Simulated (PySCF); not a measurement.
PySCF job for water cation (H2O), SMILES O (connectivity only; charge and spin as stated), charge +1, multiplicity 2, r2SCAN/def2-TZVPD. Geometry: B3LYP-D3(BJ)/def2-TZVPD. The spin state was assumed, not searched.

```python
import numpy as np
from pyscf import gto, scf, dft, lo
from pyscf.data import radii
from pyscf.prop.polarizability import uks as pol

mol = gto.M(
    atom='''
    O     0.00000000   -0.00000000   -0.11602090
    H     0.00000000   -0.82468813    0.46408361
    H     0.00000000    0.82468815    0.46408360
    ''',
    basis='def2-TZVPD',
    charge=1,
    spin=1,
    max_memory=1600,
    verbose=4,
)
mf = dft.UKS(mol, xc='r2scan').density_fit(auxbasis='def2-universal-jkfit')
mf.grids.level = 4
mf.conv_tol = 1e-10
mf.max_cycle = 100
mf.kernel()
fine, coarse = mf.grids, dft.Grids(mol).set(level=1).build(with_non0tab=True)
for _ in range(3):  # follow internal instabilities
    mf.grids = coarse
    mo, _, stable, _ = mf.stability(return_status=True, nroots=4)
    mf.grids = fine
    if stable:
        break
    mf.kernel(mf.make_rdm1(mo, mf.mo_occ))
mf.analyze()

# [left out here: the lines that compute and print the populations, bond orders and multipoles]
```

It prints:

```
PySCF version 2.14.0

[INPUT] verbose = 4
[INPUT] num. atoms = 3
[INPUT] num. electrons = 9
[INPUT] charge = 1
[INPUT] spin (= nelec alpha-beta = 2S) = 1
[INPUT] symmetry False subgroup None
[INPUT] Mole.unit = angstrom
[INPUT] Symbol           X                Y                Z      unit          X                Y                Z       unit  Magmom
[INPUT]  1 O      0.000000000000   0.000000000000  -0.116020900000 AA    0.000000000000   0.000000000000  -0.219247725726 Bohr   0.0
[INPUT]  2 H      0.000000000000  -0.824688130000   0.464083610000 AA    0.000000000000  -1.558434703880   0.876990921799 Bohr   0.0
[INPUT]  3 H      0.000000000000   0.824688150000   0.464083600000 AA    0.000000000000   1.558434741674   0.876990902902 Bohr   0.0

nuclear repulsion = 8.71812718118104
number of shells = 24
number of NR pGTOs = 77
number of NR cGTOs = 58
basis = def2-TZVPD
ecp = {}


[settings echo left out]
init E= -76.3115125172919
  alpha nocc = 5  HOMO = -0.407554019483356  LUMO = -0.0256231774206483
  beta  nocc = 4  HOMO = -0.474118550850811  LUMO = -0.407554019483385

WARN: HOMO -0.407554019483356 >= LUMO -0.407554019483385

cycle= 1 E= -75.9482433228022  delta_E= 0.363  |g|= 0.188  |ddm|= 0.696
  alpha nocc = 5  HOMO = -0.833651700195416  LUMO = -0.303720495204139
  beta  nocc = 4  HOMO = -0.803294131104501  LUMO = -0.666569200119106
  HOMO = -0.803294131105  LUMO = -0.666569200119  gap/eV = 3.72047
cycle= 2 E= -75.9640357111653  delta_E= -0.0158  |g|= 0.0732  |ddm|= 0.149
  alpha nocc = 5  HOMO = -0.799437871467821  LUMO = -0.273134242414379
  beta  nocc = 4  HOMO = -0.771363630768818  LUMO = -0.616539910959531
  HOMO = -0.771363630769  LUMO = -0.61653991096  gap/eV = 4.21297
cycle= 3 E= -75.9652378402968  delta_E= -0.0012  |g|= 0.0401  |ddm|= 0.0443
  alpha nocc = 5  HOMO = -0.810688697347055  LUMO = -0.274987402488151
  beta  nocc = 4  HOMO = -0.782498680061302  LUMO = -0.624920773852509
  HOMO = -0.782498680061  LUMO = -0.624920773853  gap/eV = 4.28791
cycle= 4 E= -75.9657234997494  delta_E= -0.000486  |g|= 0.0135  |ddm|= 0.0219
  alpha nocc = 5  HOMO = -0.806547874665985  LUMO = -0.274355335212618
  beta  nocc = 4  HOMO = -0.777987255107689  LUMO = -0.620148877674467
  HOMO = -0.777987255108  LUMO = -0.620148877674  gap/eV = 4.29500
cycle= 5 E= -75.9657903644424  delta_E= -6.69e-05  |g|= 0.00135  |ddm|= 0.00641
  alpha nocc = 5  HOMO = -0.807106134511944  LUMO = -0.27481096240632
  beta  nocc = 4  HOMO = -0.778306760219628  LUMO = -0.62034778598062
  HOMO = -0.77830676022  LUMO = -0.620347785981  gap/eV = 4.29828
cycle= 6 E= -75.965791801645  delta_E= -1.44e-06  |g|= 0.000302  |ddm|= 0.00123
  alpha nocc = 5  HOMO = -0.807167487665807  LUMO = -0.274881814295242
  beta  nocc = 4  HOMO = -0.778261403826214  LUMO = -0.620317636627234
  HOMO = -0.778261403826  LUMO = -0.620317636627  gap/eV = 4.29787
cycle= 7 E= -75.9657919206579  delta_E= -1.19e-07  |g|= 6.15e-05  |ddm|= 0.000467
  alpha nocc = 5  HOMO = -0.807149028926025  LUMO = -0.274881508525034
  beta  nocc = 4  HOMO = -0.778234919756173  LUMO = -0.620295436596628
  HOMO = -0.778234919756  LUMO = -0.620295436597  gap/eV = 4.29775
cycle= 8 E= -75.9657919227609  delta_E= -2.1e-09  |g|= 5.59e-06  |ddm|= 6.05e-05
  alpha nocc = 5  HOMO = -0.807150576236081  LUMO = -0.274882719493164
  beta  nocc = 4  HOMO = -0.778236281858867  LUMO = -0.620296820757467
  HOMO = -0.778236281859  LUMO = -0.620296820757  gap/eV = 4.29775
cycle= 9 E= -75.9657919227785  delta_E= -1.76e-11  |g|= 4.41e-07  |ddm|= 6.43e-06
  alpha nocc = 5  HOMO = -0.807150476722621  LUMO = -0.274882754973412
  beta  nocc = 4  HOMO = -0.778236258454832  LUMO = -0.620296739649795
  HOMO = -0.778236258455  LUMO = -0.62029673965  gap/eV = 4.29775
Extra cycle  E= -75.9657919227786  delta_E= -1.56e-13  |g|= 2.18e-07  |ddm|= 6.04e-07
converged SCF energy = -75.9657919227786  <S^2> = 0.75419412  2S+1 = 2.0041897
tot grids = 10128
uhf_internal: lowest eigs of H = [0.14836161 0.44711394 0.79475492 0.88059417]
<class 'pyscf.df.df_jk.DFUKS'> wavefunction is stable in the internal stability analysis
**** SCF Summaries ****
Total Energy =                         -75.965791922778621
Nuclear Repulsion Energy =               8.718127181181035
One-electron Energy =                 -117.445251417131658
Two-electron Energy =                   32.761332313171998
Two-electron Coulomb Energy =           41.684384284744816
DFT Exchange-Correlation Energy =       -8.923051971572820
HOMO-LUMO gap [eV] =                     4.297753214016910
**** MO energy ****
                             alpha | beta                alpha | beta
MO #1   energy= -19.5074657915573  | -19.4742568626235  occ= 1 | 1
MO #2   energy= -1.4675621791383   | -1.38147519702382  occ= 1 | 1
MO #3   energy= -0.947553150407138 | -0.927200447204456 occ= 1 | 1
MO #4   energy= -0.833762149898046 | -0.778236258454832 occ= 1 | 1
MO #5   energy= -0.807150476722621 | -0.620296739649795 occ= 1 | 0
[...]
MO #28  energy= 0.678091089457467  | 0.713872850683863  occ= 0 | 0
MO #29  energy= 1.1148452816423    | 1.13957851013019   occ= 0 | 0
MO #30  energy= 1.19121553108723   | 1.22806941708377   occ= 0 | 0
MO #31  energy= 1.24226468838869   | 1.26247036692096   occ= 0 | 0
MO #32  energy= 1.32534150454637   | 1.35395729382969   occ= 0 | 0
MO #33  energy= 1.3508515133354    | 1.41318978455599   occ= 0 | 0
MO #34  energy= 1.46735203453933   | 1.46015764365112   occ= 0 | 0
MO #35  energy= 1.66971203528185   | 1.69852658323138   occ= 0 | 0
MO #36  energy= 1.76416024536296   | 1.7971829143404    occ= 0 | 0
MO #37  energy= 1.96876427972038   | 1.96866577919956   occ= 0 | 0
MO #38  energy= 2.20985542738742   | 2.20817836950409   occ= 0 | 0
MO #39  energy= 2.25328231970151   | 2.26097154017818   occ= 0 | 0
MO #40  energy= 2.30061686492477   | 2.36752525244135   occ= 0 | 0
MO #41  energy= 2.36504840415709   | 2.40579301028342   occ= 0 | 0
MO #42  energy= 2.4235256896223    | 2.44536546955087   occ= 0 | 0
MO #43  energy= 2.70167686556562   | 2.72591427714276   occ= 0 | 0
MO #44  energy= 3.34165106663767   | 3.36453252807878   occ= 0 | 0
MO #45  energy= 3.5589223926471    | 3.59633310790171   occ= 0 | 0
MO #46  energy= 4.67327164130974   | 4.7319275323451    occ= 0 | 0
MO #47  energy= 4.7573355855441    | 4.81910714162901   occ= 0 | 0
MO #48  energy= 4.93304002275084   | 5.02651357058718   occ= 0 | 0
MO #49  energy= 4.98979224679061   | 5.03692529311564   occ= 0 | 0
MO #50  energy= 5.12247035912456   | 5.11671905290041   occ= 0 | 0
MO #51  energy= 5.46102943795333   | 5.48877455117269   occ= 0 | 0
MO #52  energy= 5.72977267935178   | 5.83424142930446   occ= 0 | 0
MO #53  energy= 5.94782242733254   | 6.06152338675719   occ= 0 | 0
MO #54  energy= 6.02123498035576   | 6.09847065922488   occ= 0 | 0
MO #55  energy= 6.05518667181225   | 6.14210231185271   occ= 0 | 0
MO #56  energy= 6.55292405725      | 6.56352880559612   occ= 0 | 0
MO #57  energy= 6.64032192969926   | 6.64544352190509   occ= 0 | 0
MO #58  energy= 43.185321206919    | 43.1967261895483   occ= 0 | 0

To work with the spin densities directly, `use mulliken_meta_spin()` only printing them here.

 ** Mulliken spin pop alpha/beta on meta-lowdin orthogonal AOs **
 ** Mulliken Spin Density (per AO)  **
spin_pop of  0 O 1s       -0.00001
spin_pop of  0 O 2s        0.02559
spin_pop of  0 O 3s       -0.00007
spin_pop of  0 O 4s       -0.00018
spin_pop of  0 O 5s       -0.00003
spin_pop of  0 O 6s        0.00000
spin_pop of  0 O 2px       0.99177
spin_pop of  0 O 2py       0.02284
spin_pop of  0 O 2pz       0.00650
spin_pop of  0 O 3px       0.00338
spin_pop of  0 O 3py       0.00005
spin_pop of  0 O 3pz       0.00058
spin_pop of  0 O 4px       0.00004
spin_pop of  0 O 4py      -0.00005
spin_pop of  0 O 4pz      -0.00005
spin_pop of  0 O 5px       0.00000
spin_pop of  0 O 5py       0.00001
spin_pop of  0 O 5pz      -0.00002
spin_pop of  0 O 3dxy      0.00000
spin_pop of  0 O 3dyz      0.00053
spin_pop of  0 O 3dz^2     0.00039
spin_pop of  0 O 3dxz      0.00178
spin_pop of  0 O 3dx2-y2   -0.00142
spin_pop of  0 O 4dxy      0.00000
spin_pop of  0 O 4dyz      0.00008
spin_pop of  0 O 4dz^2     0.00001
spin_pop of  0 O 4dxz      0.00033
spin_pop of  0 O 4dx2-y2    0.00008
spin_pop of  0 O 5dxy      0.00000
spin_pop of  0 O 5dyz     -0.00005
spin_pop of  0 O 5dz^2     0.00001
spin_pop of  0 O 5dxz      0.00006
spin_pop of  0 O 5dx2-y2   -0.00004
spin_pop of  0 O 4f-3     -0.00019
spin_pop of  0 O 4f-2      0.00000
spin_pop of  0 O 4f-1     -0.00001
spin_pop of  0 O 4f+0      0.00009
spin_pop of  0 O 4f+1      0.00001
spin_pop of  0 O 4f+2     -0.00021
spin_pop of  0 O 4f+3      0.00000
spin_pop of  1 H 1s       -0.02649
spin_pop of  1 H 2s       -0.00061
spin_pop of  1 H 3s       -0.00008
spin_pop of  1 H 2px       0.00000
spin_pop of  1 H 2py       0.00004
spin_pop of  1 H 2pz      -0.00011
spin_pop of  1 H 3px       0.00131
spin_pop of  1 H 3py      -0.00008
spin_pop of  1 H 3pz       0.00012
spin_pop of  2 H 1s       -0.02649
spin_pop of  2 H 2s       -0.00061
spin_pop of  2 H 3s       -0.00008
spin_pop of  2 H 2px       0.00000
spin_pop of  2 H 2py       0.00004
spin_pop of  2 H 2pz      -0.00011
spin_pop of  2 H 3px       0.00131
spin_pop of  2 H 3py      -0.00008
spin_pop of  2 H 3pz       0.00012
 ** Mulliken Spin Density (per atom)  **
spin density of  0 O =      1.05179
spin density of  1 H =     -0.02589
spin density of  2 H =     -0.02589
 ** Mulliken pop alpha/beta on meta-lowdin orthogonal AOs **
 ** Mulliken pop       alpha | beta **
pop of  0 O 1s        0.99997 | 0.99998
pop of  0 O 2s        0.86328 | 0.83769
pop of  0 O 3s        0.00069 | 0.00076
pop of  0 O 4s        0.00043 | 0.00062
pop of  0 O 5s        0.00007 | 0.00010
pop of  0 O 6s        0.00000 | 0.00000
pop of  0 O 2px       0.99177 | 0.00000
pop of  0 O 2py       0.73580 | 0.71295
pop of  0 O 2pz       0.88016 | 0.87365
pop of  0 O 3px       0.00338 | 0.00000
pop of  0 O 3py       0.00621 | 0.00616
pop of  0 O 3pz       0.00171 | 0.00113
pop of  0 O 4px       0.00004 | 0.00000
pop of  0 O 4py       0.00055 | 0.00060
pop of  0 O 4pz       0.00051 | 0.00056
pop of  0 O 5px       0.00000 | 0.00000
pop of  0 O 5py       0.00011 | 0.00010
pop of  0 O 5pz       0.00005 | 0.00007
pop of  0 O 3dxy      0.00000 | 0.00000
pop of  0 O 3dyz      0.00451 | 0.00398
pop of  0 O 3dz^2     0.00226 | 0.00187
pop of  0 O 3dxz      0.00178 | 0.00000
pop of  0 O 3dx2-y2    0.00071 | 0.00213
pop of  0 O 4dxy      0.00000 | 0.00000
pop of  0 O 4dyz      0.00026 | 0.00018
pop of  0 O 4dz^2     0.00044 | 0.00043
pop of  0 O 4dxz      0.00033 | 0.00000
pop of  0 O 4dx2-y2    0.00012 | 0.00004
pop of  0 O 5dxy      0.00000 | 0.00000
pop of  0 O 5dyz      0.00015 | 0.00020
pop of  0 O 5dz^2     0.00008 | 0.00007
pop of  0 O 5dxz      0.00006 | 0.00000
pop of  0 O 5dx2-y2    0.00008 | 0.00012
pop of  0 O 4f-3      0.00004 | 0.00023
pop of  0 O 4f-2      0.00000 | 0.00000
pop of  0 O 4f-1      0.00000 | 0.00002
pop of  0 O 4f+0      0.00012 | 0.00003
pop of  0 O 4f+1      0.00001 | 0.00000
pop of  0 O 4f+2      0.00024 | 0.00045
pop of  0 O 4f+3      0.00000 | 0.00000
pop of  1 H 1s        0.23869 | 0.26518
pop of  1 H 2s        0.00527 | 0.00589
pop of  1 H 3s        0.00390 | 0.00398
pop of  1 H 2px       0.00000 | 0.00000
pop of  1 H 2py       0.00124 | 0.00120
pop of  1 H 2pz       0.00005 | 0.00016
pop of  1 H 3px       0.00131 | 0.00000
pop of  1 H 3py       0.00078 | 0.00085
pop of  1 H 3pz       0.00078 | 0.00066
pop of  2 H 1s        0.23869 | 0.26518
pop of  2 H 2s        0.00527 | 0.00589
pop of  2 H 3s        0.00390 | 0.00398
pop of  2 H 2px       0.00000 | 0.00000
pop of  2 H 2py       0.00124 | 0.00120
pop of  2 H 2pz       0.00005 | 0.00016
pop of  2 H 3px       0.00131 | 0.00000
pop of  2 H 3py       0.00078 | 0.00085
pop of  2 H 3pz       0.00078 | 0.00066
In total             5.00000 | 4.00000
 [note: PySCF takes these on meta-Lowdin orbitals]
 ** Mulliken atomic charges   ( Nelec_alpha | Nelec_beta ) **
charge of  0O =      0.05993  (     4.49593      3.44414 )
charge of  1H =      0.47004  (     0.25203      0.27793 )
charge of  2H =      0.47004  (     0.25203      0.27793 )

WARN: System has nonzero charge 1; the dipole moment is origin-dependent.
Location of origin: [0. 0. 0.]

Dipole moment(X, Y, Z, Debye): -0.00000,  0.00000,  2.10923
Mulliken charges [0.0274 0.4863 0.4863] spin [ 1.0765 -0.0383 -0.0383]
lowdin charges [0.5443 0.2278 0.2278] spin [0.9864 0.0068 0.0068]
meta_lowdin charges [0.0599 0.47   0.47  ] spin [ 1.0518 -0.0259 -0.0259]
bond order O1-H2: Mayer 0.756, Wiberg (Lowdin) 1.085
bond order O1-H3: Mayer 0.756, Wiberg (Lowdin) 1.085
dipole / D [-0.      0.      2.1092] traceless quadrupole (Buckingham) / D A [[-1.8011 -0.      0.    ]
 [-0.      3.0203 -0.    ]
 [ 0.     -0.     -1.2192]]
ESP charges [0.0454 0.4773 0.4773]
Isotropic polarizability 5.32333184626
Polarizability anisotropy 1.9629922237
```

The run converged.
